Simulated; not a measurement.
Input file:

```yaml
crystal:
  periodic: [false, false, false]
  atoms:
    - {symbol: Al, position_ang: [0.000000, 0.000000, 2.107800]}
    - {symbol: Al, position_ang: [0.000000, 0.000000, -0.230400]}
    - {symbol: F, position_ang: [0.000000, 0.000000, -1.877400]}
basis:
  gaussian: {orbitals: STO-3G}
total_charge: 1
magnetization: {spin_polarized: false, initial_magnetization: 2}
correlation: {active_space: {window: {electrons: 4, orbitals: 4}, states: [{multiplicity: 3, weights: [1, 1]}], root: 2}}
```

```sh
$ dft run in.yaml --threads 1 --pin off --events-out ev --progress --plain --max-ram 2393MiB
```

**Question.** What does the program do with this input?

**Answer.** Refused. The input was made wrong on purpose (root beyond the states), so the run isn't a sound calculation of what was asked.
```
Error: the active space averages no state 2, counted from zero
```

Cost: the run behind this (3 atoms in its input) lasted 0.07 s of wall time on one thread of Intel Xeon at 2.5 GHz. The host was shared, so the time is rough. The program was a development build.
